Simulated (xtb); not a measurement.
xtb input:

```bash
xtb mol.xyz --gfn 2 --sp --chrg 0 --uhf 1
```
mol.xyz:
```
4

C      0.01225366    -0.24478813    -1.08693639
Cl    -0.00641773     0.12820516     0.56927130
H      0.96940014    -0.33504208    -1.57184899
H     -0.93382079    -0.37571690    -1.58414476
```

Question: What final total energy does it print?

Answer: -7.61931 Eh (GFN2-xTB).
